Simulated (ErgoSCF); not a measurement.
# UPBE0/def2-SV(P) (Cartesian functions) run of BHSF (SMILES F[B]S)

Aim: the vertical electron affinity of BHSF at UPBE0/def2-SV(P) (Cartesian functions), from 2 runs. 

The results are computed with ErgoSCF 3.8.

2 further runs of the same task are left out: 2 set aside as unsound or not needed.

## (1) The molecule

The species is BHSF (4 atoms), meant as a doublet with charge 0. SMILES: `F[B]S`. The coordinates come from a GFN2-xTB relaxation.

Bond lengths: F1–B2 1.313 Å, B2–S3 1.777 Å, S3–H4 1.334 Å. Angles: F1–B2–S3 119.8°, B2–S3–H4 99.3°.

## (2) A single-point energy at UPBE0/def2-SV(P) (Cartesian functions)

File geom.xyz:

```xyz
4

F      0.760730    -0.506270     1.617160
B      0.510810     0.215070     0.548970
S     -0.672630    -0.357000    -0.646230
H     -0.598920     0.648210    -1.519900
```

File ergo.in:

```
set_nthreads(1)
molecule "geom.xyz"
scf.use_diagonalization = 1
tmpdir = "."
charge = 0
scf.output_mulliken_pop = 1
spin_polarization = 1
XC.type = "GC2"
use_6_d_functions = 1
scf.max_number_of_iterations = 80
scf.convergence_threshold = 1e-06
basis = "def2-SV(P)"
run "PBE0"
```

The basis set def2-SV(P) is read from a file made from the Basis Set Exchange's data (not shown).

On the command line:

```console
$ ergo < ergo.in
```

What it wrote:

```text
INMA ERGO version 3.8
INMA  use_diagonalization := 1
INMA  charge := 0
INMA  output_mulliken_pop := 1
INMA  spin_polarization := 1
INMA  type := GC2
INMA  use_6_d_functions := 1
INMA  max_number_of_iterations := 80
INMA  convergence_threshold := 1e-06
INMA  basis := def2-SV(P)
INMA Basis really set to def2-SV(P)
INMA running PBE0
INDF      This is a DFT calculation of type: PBE0
INDF Weighted mixed functional:
INDF               HF exchange:    0.25000
INDF                      Pbex:    0.75000
INDF                      PBEC:    1.00000
INMA Running PBE0
INSC SCF_general constructor, number of basis functions: 51
INSC Min internuclear distance:      2.48110 a.u.  =      1.31294 Angstrom
INSC Max internuclear distance:      6.81943 a.u.  =      3.60869 Angstrom
INSC Euclidean norm of overlap matrix =          5.59940712524  (acc 1.49e-08)
INSC Euclidean norm of invCholFactor after truncation =          8.15943807584
INSC Beginning of SCF cycle 1
INDF Grid for charge 9: 42 radial points, 8100 total, r=21.435897
INDF Grid for charge 5: 42 radial points, 7404 total, r=21.435897
INDF Grid for charge 16: 47 radial points, 11362 total, r=22.228662
INDF Grid for charge 1: 37 radial points, 3746 total, r=20.545239
INDF Generating GC2 grid Radint = 5e-09 AngInt: [ 6 29 ]
INDF Grid pruned from 30612 to 29700 grid points.
INDF Electrons:  31.0000127   4e-07:  U-xc energy -15.394440 (serial)
INSC nuclearEnergy, energy_2el, energy = 79.140722, 172.993272, -265.487255
INSC Energy   1 =       -265.48725521909
INSC maxabs FDS-SDF (alpha) is     9.14
INSC maxabs FDS-SDF (beta ) is     8.56
INDE E_HOMO =         -1.29842876309
INDE E_LUMO =         -1.27370686920
INDE E_HOMO =         -1.31115910512
INDE E_LUMO =         -1.28606308149
INSC <S2>_exact =   0.750, <S2> =          0.75004532353
INSC Beginning of SCF cycle 2
INDF Electrons:  31.0000081   3e-07:  U-xc energy -32.920897 (serial)
INSC nuclearEnergy, energy_2el, energy = 79.140722, 338.985375, -484.728524
INSC Energy   2 =       -484.72852380155
INSC maxabs FDS-SDF (alpha) is    0.723
INSC maxabs FDS-SDF (beta ) is    0.721
INSC using DIIS to get combined Fock matrix, number of iters used for DIIS:  2
INDE E_HOMO =         -0.62622796019
INDE E_LUMO =         -0.46082049215
INDE E_HOMO =         -0.93917950164
INDE E_LUMO =         -0.62334880134
INSC <S2>_exact =   0.750, <S2> =          0.75001181003
INSC Beginning of SCF cycle 3
INDF Electrons:  30.9999504  -2e-06:  U-xc energy -27.841657 (serial)
INSC nuclearEnergy, energy_2el, energy = 79.140722, 264.045087, -384.317594
INSC Energy   3 =       -384.31759355965  ( diff    100.410930241905021 )
INSC maxabs FDS-SDF (alpha) is     1.68
INSC maxabs FDS-SDF (beta ) is     1.67
INSC restarting DIIS because energy did not improve.
INSC mixing best Fock matrix so far with next one, stepLength =   0.400000
INDE E_HOMO =         -0.46988911561
INDE E_LUMO =         -0.29126241224
INDE E_HOMO =         -0.47402206036
INDE E_LUMO =         -0.45669315288
INSC <S2>_exact =   0.750, <S2> =          0.75031950239
INSC Beginning of SCF cycle 4
INDF Electrons:  30.9999879  -4e-07:  U-xc energy -33.680081 (serial)
INSC nuclearEnergy, energy_2el, energy = 79.140722, 315.888236, -516.279052
INSC Energy   4 =       -516.27905182720  ( diff    -31.550528025647679 )
INSC maxabs FDS-SDF (alpha) is    0.798
INSC maxabs FDS-SDF (beta ) is     0.81
INSC mixing best Fock matrix so far with next one, stepLength =   0.400000
INSC increased steplength by factor 1.1, stepLength =   0.440000
INDE E_HOMO =         -0.23073191846
INDE E_LUMO =         -0.08626863019
INDE E_HOMO =         -0.21983433671
INDE E_LUMO =         -0.17404823456
INSC <S2>_exact =   0.750, <S2> =          0.75311772631
INSC Beginning of SCF cycle 5
INDF Electrons:  30.9999938  -2e-07:  U-xc energy -31.737060 (serial)
INSC nuclearEnergy, energy_2el, energy = 79.140722, 290.958072, -521.675011
INSC Energy   5 =       -521.67501082197  ( diff     -5.395958994768534 )
INSC maxabs FDS-SDF (alpha) is    0.399
INSC maxabs FDS-SDF (beta ) is    0.405
INSC mixing best Fock matrix so far with next one, stepLength =   0.440000
INSC increased steplength by factor 1.1, stepLength =   0.484000
INDE E_HOMO =         -0.13215896516
INDE E_LUMO =          0.01638166091
INDE E_HOMO =         -0.24143885897
INDE E_LUMO =         -0.05368831341
INSC <S2>_exact =   0.750, <S2> =          0.75249536328
INSC Beginning of SCF cycle 6
INDF Electrons:  30.9999943  -2e-07:  U-xc energy -30.792263 (serial)
INSC nuclearEnergy, energy_2el, energy = 79.140722, 281.747279, -522.820910
INSC Energy   6 =       -522.82090988981  ( diff     -1.145899067835671 )
INSC maxabs FDS-SDF (alpha) is    0.149
INSC maxabs FDS-SDF (beta ) is     0.16
INSC mixing best Fock matrix so far with next one, stepLength =   0.484000
INSC increased steplength by factor 1.1, stepLength =   0.532400
INDE E_HOMO =         -0.17089388381
INDE E_LUMO =          0.00230724748
INDE E_HOMO =         -0.24160032711
INDE E_LUMO =         -0.05277261554
INSC <S2>_exact =   0.750, <S2> =          0.75242510767
INSC Beginning of SCF cycle 7
INDF Electrons:  30.9999945  -2e-07:  U-xc energy -30.579742 (serial)
INSC nuclearEnergy, energy_2el, energy = 79.140722, 278.542494, -522.971781
INSC Energy   7 =       -522.97178145031  ( diff     -0.150871560503901 )
INSC maxabs FDS-SDF (alpha) is   0.0765
INSC maxabs FDS-SDF (beta ) is   0.0807
INSC mixing best Fock matrix so far with next one, stepLength =   0.532400
INSC increased steplength by factor 1.1, stepLength =   0.585640
INDE E_HOMO =         -0.19224715311
INDE E_LUMO =         -0.00638785863
INDE E_HOMO =         -0.28043669605
INDE E_LUMO =         -0.05264702657
INSC <S2>_exact =   0.750, <S2> =          0.75234930624
INSC Beginning of SCF cycle 8
INDF Electrons:  30.9999945  -2e-07:  U-xc energy -30.485181 (serial)
INSC nuclearEnergy, energy_2el, energy = 79.140722, 277.716484, -523.000791
INSC Energy   8 =       -523.00079059948  ( diff     -0.029009149173817 )
INSC maxabs FDS-SDF (alpha) is   0.0315
INSC maxabs FDS-SDF (beta ) is   0.0332
INSC using DIIS to get combined Fock matrix, number of iters used for DIIS:  1
INDE E_HOMO =         -0.22819587373
INDE E_LUMO =         -0.02670021098
INDE E_HOMO =         -0.30872706493
INDE E_LUMO =         -0.06423932159
INSC <S2>_exact =   0.750, <S2> =          0.75267323069
INSC Beginning of SCF cycle 9
INDF Electrons:  30.9999945  -2e-07:  U-xc energy -30.435025 (serial)
INSC nuclearEnergy, energy_2el, energy = 79.140722, 277.218184, -523.006455
INSC Energy   9 =       -523.00645543833  ( diff     -0.005664838851544 )
INSC maxabs FDS-SDF (alpha) is  0.00519
INSC maxabs FDS-SDF (beta ) is  0.00552
INSC using DIIS to get combined Fock matrix, number of iters used for DIIS:  2
INDE E_HOMO =         -0.22802023428
INDE E_LUMO =         -0.02484063239
INDE E_HOMO =         -0.31164505601
INDE E_LUMO =         -0.06147579216
INSC <S2>_exact =   0.750, <S2> =          0.75275996471
INSC Beginning of SCF cycle 10
INDF Electrons:  30.9999944  -2e-07:  U-xc energy -30.436377 (serial)
INSC nuclearEnergy, energy_2el, energy = 79.140722, 277.342695, -523.006602
INSC Energy  10 =       -523.00660248210  ( diff     -0.000147043765310 )
INSC maxabs FDS-SDF (alpha) is  0.00595
INSC maxabs FDS-SDF (beta ) is  0.00587
INSC using DIIS to get combined Fock matrix, number of iters used for DIIS:  3
INDE E_HOMO =         -0.22928237561
INDE E_LUMO =         -0.02589969339
INDE E_HOMO =         -0.30840104103
INDE E_LUMO =         -0.06200501523
INSC <S2>_exact =   0.750, <S2> =          0.75285786630
INSC Beginning of SCF cycle 11
INDF Electrons:  30.9999945  -2e-07:  U-xc energy -30.442520 (serial)
INSC nuclearEnergy, energy_2el, energy = 79.140722, 277.350849, -523.006861
INSC Energy  11 =       -523.00686114669  ( diff     -0.000258664593730 )
INSC maxabs FDS-SDF (alpha) is 0.000855
INSC maxabs FDS-SDF (beta ) is  0.00105
INSC using DIIS to get combined Fock matrix, number of iters used for DIIS:  4
INDE E_HOMO =         -0.22909490614
INDE E_LUMO =         -0.02552848181
INDE E_HOMO =         -0.30757843902
INDE E_LUMO =         -0.06114654115
INSC <S2>_exact =   0.750, <S2> =          0.75295315747
INSC Beginning of SCF cycle 12
INDF Electrons:  30.9999945  -2e-07:  U-xc energy -30.439720 (serial)
INSC nuclearEnergy, energy_2el, energy = 79.140722, 277.316628, -523.006866
INSC Energy  12 =       -523.00686636946  ( diff     -0.000005222767868 )
INSC maxabs FDS-SDF (alpha) is 0.000441
INSC maxabs FDS-SDF (beta ) is 0.000429
INSC using DIIS to get combined Fock matrix, number of iters used for DIIS:  5
INDE E_HOMO =         -0.22896946675
INDE E_LUMO =         -0.02539359713
INDE E_HOMO =         -0.30791073626
INDE E_LUMO =         -0.06077165048
INSC <S2>_exact =   0.750, <S2> =          0.75297905590
INSC Beginning of SCF cycle 13
INDF Electrons:  30.9999945  -2e-07:  U-xc energy -30.440949 (serial)
INSC nuclearEnergy, energy_2el, energy = 79.140722, 277.333215, -523.006870
INSC Energy  13 =       -523.00686979983  ( diff     -0.000003430370725 )
INSC maxabs FDS-SDF (alpha) is 8.79e-05
INSC maxabs FDS-SDF (beta ) is 5.59e-05
INSC using DIIS to get combined Fock matrix, number of iters used for DIIS:  6
INDE E_HOMO =         -0.22916912196
INDE E_LUMO =         -0.02558566500
INDE E_HOMO =         -0.30802341160
INDE E_LUMO =         -0.06093309142
INSC <S2>_exact =   0.750, <S2> =          0.75299909913
INSC Beginning of SCF cycle 14
INDF Electrons:  30.9999945  -2e-07:  U-xc energy -30.441038 (serial)
INSC nuclearEnergy, energy_2el, energy = 79.140722, 277.335328, -523.006870
INSC Energy  14 =       -523.00686997015  ( diff     -0.000000170317662 )
INSC maxabs FDS-SDF (alpha) is 2.83e-05
INSC maxabs FDS-SDF (beta ) is 3.06e-05
INSC using DIIS to get combined Fock matrix, number of iters used for DIIS:  7
INDE E_HOMO =         -0.22913759601
INDE E_LUMO =         -0.02556694707
INDE E_HOMO =         -0.30799897151
INDE E_LUMO =         -0.06090167234
INSC <S2>_exact =   0.750, <S2> =          0.75300819756
INSC Beginning of SCF cycle 15
INDF Electrons:  30.9999945  -2e-07:  U-xc energy -30.440984 (serial)
INSC nuclearEnergy, energy_2el, energy = 79.140722, 277.334205, -523.006870
INSC Energy  15 =       -523.00686999574  ( diff     -0.000000025589770 )
INSC maxabs FDS-SDF (alpha) is 7.09e-06
INSC maxabs FDS-SDF (beta ) is 9.22e-06
INSC using DIIS to get combined Fock matrix, number of iters used for DIIS:  8
INDE E_HOMO =         -0.22913332050
INDE E_LUMO =         -0.02557137177
INDE E_HOMO =         -0.30801438756
INDE E_LUMO =         -0.06089814289
INSC <S2>_exact =   0.750, <S2> =          0.75301244500
INSC Beginning of SCF cycle 16
INDF Electrons:  30.9999945  -2e-07:  U-xc energy -30.440996 (serial)
INSC nuclearEnergy, energy_2el, energy = 79.140722, 277.334521, -523.006870
INSC Energy  16 =       -523.00686999837  ( diff     -0.000000002629122 )
INSC maxabs FDS-SDF (alpha) is  3.2e-06
INSC maxabs FDS-SDF (beta ) is 3.59e-06
INSC using DIIS to get combined Fock matrix, number of iters used for DIIS:  9
INDE E_HOMO =         -0.22913134532
INDE E_LUMO =         -0.02557089487
INDE E_HOMO =         -0.30801364969
INDE E_LUMO =         -0.06089605558
INSC <S2>_exact =   0.750, <S2> =          0.75301408602
INSC Beginning of SCF cycle 17
INDF Electrons:  30.9999945  -2e-07:  U-xc energy -30.440992 (serial)
INSC nuclearEnergy, energy_2el, energy = 79.140722, 277.334418, -523.006870
INSC Energy  17 =       -523.00686999865  ( diff     -0.000000000279897 )
INSC maxabs FDS-SDF (alpha) is 8.75e-07
INSC maxabs FDS-SDF (beta ) is 8.73e-07
RESC CONVERGED after  17 iterations.
RESC FINAL ENERGY:       -523.00686999865
RESC FINAL <S2> =          0.75301408602
TISC Main SCF loop took     24.50 usr cpu s       0.07 sys cpu s      24.71 wall s
INSC SCF: dipole_moment_x [atomic units] =      -0.13016954
INSC SCF: dipole_moment_y [atomic units] =       0.27333513
INSC SCF: dipole_moment_z [atomic units] =      -0.45916834
INSC Sum of Mulliken charges (electrons):      31.0000000
INSC Mulliken charge of atom 0 =      -0.0479724
INSC Mulliken charge of atom 1 =      -0.0177400
INSC Mulliken charge of atom 2 =      -0.1207862
INSC Mulliken charge of atom 3 =       0.1864987
INSC Sum of Mulliken atomic charges:      -0.0000000
INSC Mulliken spin density of atom 0 =       0.0309342
INSC Mulliken spin density of atom 1 =       0.9162429
INSC Mulliken spin density of atom 2 =       0.0484898
INSC Mulliken spin density of atom 3 =       0.0043331
INSC Sum of Mulliken atomic spin densities:       1.0000000
```

It took 26 s on 1 thread of Intel Xeon at 2.50GHz (Skylake/Cascade Lake), shared host; peak memory 0.27 GiB.

(Continued in part 2 of 2.)
